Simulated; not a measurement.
Input (CCSD(T)/aug-cc-pVDZ):

Input:
```yaml
crystal:
  periodic: [false, false, false]
  atoms:
    - {symbol: F, position_ang: [-0.02225252, 1.11779558, -0.29098290]}
    - {symbol: O, position_ang: [0.18529947, -0.00260891, 0.50398691]}
    - {symbol: F, position_ang: [-0.07464433, -1.11750055, -0.28329124]}
    - {symbol: H, position_ang: [-0.61032413, 0.01821598, 1.13657204]}
basis:
  gaussian:
    orbitals: aug-cc-pVDZ
total_charge: 1
magnetization: {spin_polarized: false}
correlation: {method: ccsd_t, electrons: outside_noble_gas}
output: {forces: true}
```

End of the output:

```
cycle   9  -17.37228479 eV  change   -2.3e-5 eV  update   1.8e-4
cycle  10  -17.37220193 eV  change    8.3e-5 eV  update   8.8e-5
cycle  11  -17.37229940 eV  change   -9.7e-5 eV  update   4.6e-5
cycle  12  -17.37230821 eV  change   -8.8e-6 eV  update   1.7e-5
cycle  13  -17.37231502 eV  change   -6.8e-6 eV  update   8.7e-6
cycle  14  -17.37231551 eV  change   -4.9e-7 eV  update   3.0e-6
coupled cluster: 0.21 GiB planned
perturbative correction -0.58729114 eV, -0.0215825515 hartree
the calculation of the forces begins
Total energy: -7464.80888346 eV, -274.3266666381 hartree
Atom 0 at    -0.022253     1.117796    -0.290983 Å, force    -0.274023     0.672488    -0.602884 eV/Å
Atom 1 at     0.185299    -0.002609     0.503987 Å, force     0.666279    -0.010953     1.355228 eV/Å
Atom 2 at    -0.074644    -1.117501    -0.283291 Å, force    -0.305325    -0.663042    -0.598288 eV/Å
Atom 3 at    -0.610324     0.018216     1.136572 Å, force    -0.086931     0.001507    -0.154056 eV/Å
Dipole moment:    -0.270971     0.008256     0.553665 e Å
```
